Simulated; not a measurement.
**The pair FH···H₄Si: a pair, distance and turn**

Aim: map the energy of the pair FH···H₄Si over two coordinates, and find its wells, ridges and stiffness.

The runs use an electronic-structure code; RKS wB97X-V/def2-SVPD.

## Step 1: Where the work starts

7 atoms, charge 0, spin multiplicity 1.

Atoms are counted from 1 here; the program's logs count them from 0.

Bond lengths: F1–H2 0.942 Å, Si3–H4 1.498 Å, Si3–H5 1.497 Å, Si3–H6 1.513 Å, Si3–H7 1.497 Å. Angles: H4–Si3–H5 110.9°, H4–Si3–H6 107.1°, H4–Si3–H7 110.9°, H5–Si3–H6 108.4°, H5–Si3–H7 110.8°, H6–Si3–H7 108.4°.

Geometry (Å):

```tsv
atom	x (Å)	y (Å)	z (Å)
F1	-0.10464	-0.03116	-2.71632
H2	0.24555	0.02076	-1.84360
Si3	-0.04563	-0.00021	0.92988
H4	0.85398	0.12688	2.12083
H5	-0.72194	-1.33604	0.91041
H6	0.82618	0.11296	-0.30109
H7	-1.05350	1.10681	0.89999
```

This geometry comes from a loose relaxation at PBE in a small basis, which is not shown.

## Step 2: The minimum at this level

Input file input.yaml:

```yaml
crystal:
  periodic: [false, false, false]
  atoms:
    - { symbol: F, position_ang: [-0.104644, -0.031164, -2.716321] }
    - { symbol: H, position_ang: [0.245548, 0.020764, -1.843595] }
    - { symbol: Si, position_ang: [-0.045629, -0.000214, 0.929881] }
    - { symbol: H, position_ang: [0.85398, 0.126879, 2.12083] }
    - { symbol: H, position_ang: [-0.721938, -1.336037, 0.910407] }
    - { symbol: H, position_ang: [0.826178, 0.112963, -0.301091] }
    - { symbol: H, position_ang: [-1.053496, 1.106809, 0.899989] }
basis:
  gaussian: { orbitals: def2-SVPD }
hamiltonian:
  xc: { name: wB97X-V }
output:
  forces: true
relax:
  f_tol: 0.003
  max_steps: 120
```

On the command line:

```
$ dft run input.yaml --threads 1 --pin off --max-ram 2560MiB --backend cpu --events-out ev --progress --plain --runs-dir out
```

Standard output:

```text
Warning: RAYON_NUM_THREADS=1 ignored (pool sized by the plan → 1); use --threads N
The last accepted step is kept in <dir> (removed where the run ends without a failure and the disk answers)
Engine: dft, aarch64-unknown-linux-gnu
Functional definition: wB97X-V
  parameter omega = 0.3/bohr
  parameter cx = 0.167
  parameter cx1 = 0.603
  parameter cx2 = 1.194
  parameter css0 = 0.556
  parameter css1 = -0.257
  parameter cos0 = 1.219
  parameter cos1 = -1.850
  parameter b = 6.0
  parameter c = 0.01
  exchange = spin_sum(e_x_unif_sr(omega)*poly(b97_u_x, 1 - cx, cx1, cx2)) + cx*exact_x_sr(omega) + exact_x_lr(omega)
  correlation = spin_sum(e_c_pw_same_spin*poly(b97_u_same, css0, css1))
      + integral(e_c_pw_opposite_spin*poly(b97_u_opposite, cos0, cos1)) + vv10(b, c)
742 factors; their error is unknown
362 factors; integrals over basis functions are off by at most 7.3e-6 eV
mean field evaluation 1: about -10667.4423 eV, gradient 2.9e1 eV
mean field evaluation 2: about -10667.5482 eV, gradient 3.2e1 eV
mean field evaluation 4: about -10668.9623 eV, gradient 3.3e-1 eV
mean field evaluation 8: about -10669.0179 eV, gradient 3.6e-3 eV
mean field -10669.01788022 eV, -392.0791753782 hartree, gradient 3.7e-5 eV, S^2 0.000000; 0 other end points of the search recorded, 0 dependent functions left out
the calculation of the forces begins
reference -10669.01787819 eV, -392.0791753034 hartree; 14, 14 occupied and 73, 73 virtual orbitals, 742 factors
relax step   1: F+E_penalty+E_count = -10669.01788022 eV  Δ(F+E_penalty+E_count) = +0.000e0 eV  max|allowed force component| = 7.008e-1 eV/Å  Δτ_max = 0.0000 Å  (23 SCF iters, accepted)
these checks for a lower state are left out or cut short: starts, cluster_reference, orbital_swaps, neighbouring_geometries, increment
742 factors; their error is unknown
362 factors; integrals over basis functions are off by at most 6.8e-6 eV
mean field evaluation 16: about -10669.0263 eV, gradient 2.2e-1 eV
mean field -10669.02649563 eV, -392.0794919884 hartree, gradient 2.0e-5 eV, S^2 0.000000; 0 other end points of the search recorded, 0 dependent functions left out
the calculation of the forces begins
reference -10669.02649356 eV, -392.0794919125 hartree; 14, 14 occupied and 73, 73 virtual orbitals, 742 factors
relax step   2: F+E_penalty+E_count = -10669.02649563 eV  Δ(F+E_penalty+E_count) = -8.615e-3 eV  max|allowed force component| = 5.330e-1 eV/Å  Δτ_max = 0.1912 Å  (28 SCF iters, accepted)
these checks for a lower state are left out or cut short: starts, cluster_reference, orbital_swaps, neighbouring_geometries, increment
742 factors; their error is unknown
362 factors; integrals over basis functions are off by at most 7.0e-6 eV
mean field -10669.00575364 eV, -392.0787297345 hartree, gradient 5.4e-6 eV, S^2 0.000000; 0 other end points of the search recorded, 0 dependent functions left out
the calculation of the forces begins
reference -10669.00575158 eV, -392.0787296588 hartree; 14, 14 occupied and 73, 73 virtual orbitals, 742 factors
relax step   3: F+E_penalty+E_count = -10669.00575364 eV  Δ(F+E_penalty+E_count) = +2.074e-2 eV  max|allowed force component| = 7.732e-1 eV/Å  Δτ_max = 0.0805 Å  (29 SCF iters, rejected (line search))
these checks for a lower state are left out or cut short: starts, cluster_reference, orbital_swaps, neighbouring_geometries, increment
742 factors; their error is unknown
362 factors; integrals over basis functions are off by at most 7.6e-6 eV
mean field evaluation 32: about -10669.0319 eV, gradient 5.8e-4 eV
mean field -10669.03188083 eV, -392.0796898909 hartree, gradient 5.2e-6 eV, S^2 0.000000; 0 other end points of the search recorded, 0 dependent functions left out
the calculation of the forces begins
reference -10669.03187877 eV, -392.0796898152 hartree; 14, 14 occupied and 73, 73 virtual orbitals, 742 factors
relax step   4: F+E_penalty+E_count = -10669.03188083 eV  Δ(F+E_penalty+E_count) = -5.385e-3 eV  max|allowed force component| = 2.243e-1 eV/Å  Δτ_max = 0.0391 Å  (29 SCF iters, accepted)
these checks for a lower state are left out or cut short: starts, cluster_reference, orbital_swaps, neighbouring_geometries, increment
742 factors; their error is unknown
362 factors; integrals over basis functions are off by at most 8.0e-6 eV
mean field -10669.03319699 eV, -392.0797382590 hartree, gradient 2.7e-5 eV, S^2 0.000000; 0 other end points of the search recorded, 0 dependent functions left out
the calculation of the forces begins
reference -10669.03319494 eV, -392.0797381835 hartree; 14, 14 occupied and 73, 73 virtual orbitals, 742 factors
relax step   5: F+E_penalty+E_count = -10669.03319699 eV  Δ(F+E_penalty+E_count) = -1.316e-3 eV  max|allowed force component| = 3.709e-2 eV/Å  Δτ_max = 0.0341 Å  (28 SCF iters, accepted)
these checks for a lower state are left out or cut short: starts, cluster_reference, orbital_swaps, neighbouring_geometries, increment
742 factors; their error is unknown
362 factors; integrals over basis functions are off by at most 8.0e-6 eV
mean field -10669.03324281 eV, -392.0797399427 hartree, gradient 2.6e-5 eV, S^2 0.000000; 0 other end points of the search recorded, 0 dependent functions left out
the calculation of the forces begins
reference -10669.03324075 eV, -392.0797398671 hartree; 14, 14 occupied and 73, 73 virtual orbitals, 742 factors
relax step   6: F+E_penalty+E_count = -10669.03324281 eV  Δ(F+E_penalty+E_count) = -4.581e-5 eV  max|allowed force component| = 3.936e-3 eV/Å  Δτ_max = 0.0047 Å  (29 SCF iters, accepted)
these checks for a lower state are left out or cut short: starts, cluster_reference, orbital_swaps, neighbouring_geometries, increment
742 factors; their error is unknown
362 factors; integrals over basis functions are off by at most 8.1e-6 eV
mean field -10669.03324627 eV, -392.0797400700 hartree, gradient 2.6e-5 eV, S^2 0.000000; 0 other end points of the search recorded, 0 dependent functions left out
the calculation of the forces begins
reference -10669.03324422 eV, -392.0797399944 hartree; 14, 14 occupied and 73, 73 virtual orbitals, 742 factors
relax step   7: F+E_penalty+E_count = -10669.03324627 eV  Δ(F+E_penalty+E_count) = -3.464e-6 eV  max|allowed force component| = 1.820e-3 eV/Å  Δτ_max = 0.0036 Å  (29 SCF iters, accepted)
these checks for a lower state are left out or cut short: starts, cluster_reference, orbital_swaps, neighbouring_geometries, increment
742 factors; their error is unknown
362 factors; integrals over basis functions are off by at most 8.2e-6 eV
mean field -10669.03324918 eV, -392.0797401768 hartree, gradient 2.6e-5 eV, S^2 0.000000; 0 other end points of the search recorded, 0 dependent functions left out
the calculation of the forces begins
reference -10669.03324712 eV, -392.0797401013 hartree; 14, 14 occupied and 73, 73 virtual orbitals, 742 factors
relax step   8: F+E_penalty+E_count = -10669.03324918 eV  Δ(F+E_penalty+E_count) = -2.907e-6 eV  max|allowed force component| = 3.504e-3 eV/Å  Δτ_max = 0.0053 Å  (29 SCF iters, accepted)
these checks for a lower state are left out or cut short: starts, cluster_reference, orbital_swaps, neighbouring_geometries, increment
742 factors; their error is unknown
362 factors; integrals over basis functions are off by at most 8.2e-6 eV
mean field evaluation 64: about -10668.9778 eV, gradient 1.6e-4 eV
mean field -10669.03325081 eV, -392.0797402369 hartree, gradient 2.6e-5 eV, S^2 0.000000; 0 other end points of the search recorded, 0 dependent functions left out
the calculation of the forces begins
reference -10669.03324876 eV, -392.0797401613 hartree; 14, 14 occupied and 73, 73 virtual orbitals, 742 factors
relax step   9: F+E_penalty+E_count = -10669.03325081 eV  Δ(F+E_penalty+E_count) = -1.635e-6 eV  max|allowed force component| = 2.045e-3 eV/Å  Δτ_max = 0.0044 Å  (29 SCF iters, accepted)
742 factors; their error is unknown
362 factors; integrals over basis functions are off by at most 8.2e-6 eV
mean field -10669.03325081 eV, -392.0797402369 hartree, gradient 2.8e-5 eV, S^2 0.000000; 1 other end points of the search recorded, 0 dependent functions left out
the calculation of the forces begins
reference -10669.03324876 eV, -392.0797401613 hartree; 14, 14 occupied and 73, 73 virtual orbitals, 742 factors
Total energy: -10669.03324876 eV, -392.0797401613 hartree
Atom 0 at    -0.076255    -0.030225    -2.836875 Å, force     0.000350     0.000128     0.001046 eV/Å
Atom 1 at     0.255176     0.022307    -1.972946 Å, force    -0.000313    -0.000195    -0.001242 eV/Å
Atom 2 at    -0.048793    -0.000157     0.975876 Å, force     0.000904     0.000259    -0.002045 eV/Å
Atom 3 at     0.857910     0.126726     2.147697 Å, force     0.000210    -0.000005     0.000672 eV/Å
Atom 4 at    -0.724507    -1.324816     0.978011 Å, force     0.000223     0.000096    -0.000129 eV/Å
Atom 5 at     0.789274     0.109401    -0.261498 Å, force    -0.001621    -0.000186     0.001768 eV/Å
Atom 6 at    -1.052806     1.096764     0.969836 Å, force     0.000248    -0.000096    -0.000070 eV/Å
Dipole moment:     0.099281     0.017430     0.509714 e Å
```

Wall time 68 s (1 thread of Arm Neoverse V1, shared host); peak memory 0.19 GiB.

Relaxation path: (the energy doesn't fall at every step)

```tsv
step	energy from step 1 (eV)	largest force component (eV/Å)
1	0.0000	0.7008
2	-0.0086	0.5330
3	0.0121	0.7732
4	-0.0140	0.2243
5	-0.0153	0.0371
6	-0.0154	0.0039
7	-0.0154	0.0018
8	-0.0154	0.0035
9	-0.0154	0.0020
```

Close pairs (by a distance rule), those that changed most:

```tsv
bond	before (Å)	after (Å)	change (Å)
F1–H2	0.942	0.927	-0.015
Si3–H6	1.513	1.498	-0.014
Si3–H4	1.498	1.487	-0.011
Si3–H5	1.497	1.487	-0.010
Si3–H7	1.497	1.487	-0.010
```

## Step 3: Reference: SiH4 by itself, as typed

Input file input.yaml:

```yaml
crystal:
  periodic: [false, false, false]
  atoms:
    - { symbol: Si, position_ang: [-0.048793, -0.000157, 0.975876] }
    - { symbol: H, position_ang: [0.85791, 0.126726, 2.147697] }
    - { symbol: H, position_ang: [-0.724507, -1.324816, 0.978011] }
    - { symbol: H, position_ang: [0.789274, 0.109401, -0.261498] }
    - { symbol: H, position_ang: [-1.052806, 1.096764, 0.969836] }
basis:
  gaussian: { orbitals: def2-SVPD }
hamiltonian:
  xc: { name: wB97X-V }
output:
  forces: true
```

On the command line:

```
$ dft run input.yaml --threads 1 --pin off --max-ram 2560MiB --backend cpu --events-out ev --progress --plain --runs-dir out
```

Standard output:

```text
Warning: RAYON_NUM_THREADS=1 ignored (pool sized by the plan → 1); use --threads N
[... 14 set-up lines as earlier in the session ...]
      + integral(e_c_pw_opposite_spin*poly(b97_u_opposite, cos0, cos1)) + vv10(b, c)
493 factors; their error is unknown
255 factors; integrals over basis functions are off by at most 3.5e-6 eV
mean field evaluation 1: about -7938.3990 eV, gradient 5.1e0 eV
mean field evaluation 2: about -7938.5285 eV, gradient 1.1e0 eV
mean field evaluation 4: about -7938.5374 eV, gradient 4.9e-2 eV
mean field evaluation 8: about -7938.5804 eV, gradient 1.6e-3 eV
mean field -7938.58035063 eV, -291.7374469226 hartree, gradient 3.0e-5 eV, S^2 0.000000; 0 other end points of the search recorded, 0 dependent functions left out
the calculation of the forces begins
reference -7938.58034913 eV, -291.7374468675 hartree; 9, 9 occupied and 47, 47 virtual orbitals, 493 factors
Total energy: -7938.58034913 eV, -291.7374468675 hartree
Atom 0 at    -0.048793    -0.000157     0.975876 Å, force     0.255088     0.033837    -0.310861 eV/Å
Atom 1 at     0.857910     0.126726     2.147697 Å, force    -0.053918    -0.007000     0.100701 eV/Å
Atom 2 at    -0.724507    -1.324816     0.978011 Å, force    -0.047456    -0.019809     0.060602 eV/Å
Atom 3 at     0.789274     0.109401    -0.261498 Å, force    -0.102490    -0.013838     0.088839 eV/Å
Atom 4 at    -1.052806     1.096764     0.969836 Å, force    -0.051224     0.006809     0.060719 eV/Å
Dipole moment:    -0.014064    -0.001880     0.015212 e Å
```

It took 3.1 s on 1 thread of Arm Neoverse V1, shared host; peak memory 0.12 GiB.

(Continued in part 2 of 2.)
